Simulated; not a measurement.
1T (CdI2-type) HfTe2, treated with PBE (plane waves, PAW).

Run with plane-wave cutoff 520 eV, scalar-relativistic PAW data made under PBE.

Computed at the level's own relaxed cell.

**Question.** Estimate the volume per atom, equilibrium lattice constant a and c axis length that the calculation returns.

**Answer.** 
- volume per atom: 32.95 Å³/atom
- equilibrium lattice constant a: 3.979 Å
- c axis length: 7.209 Å

Note: the cell comes from a level without a dispersion term, which matters for the spacing of layers, chains or molecules; the relaxation could not lower the start's symmetry, so the cell can be a saddle point above a distorted one; the bulk modulus comes from volumes at which shape and atoms were relaxed; the cell has widely spaced layers and the level no dispersion term, so their spacing and the moduli can rest on weak binding.

Spin–orbit coupling is not included.

The computed numbers hold no vibrational or temperature effects.

Cost on a shared machine: very roughly 40 core-minutes.

The program is a quantum-chemistry and plane-wave code.
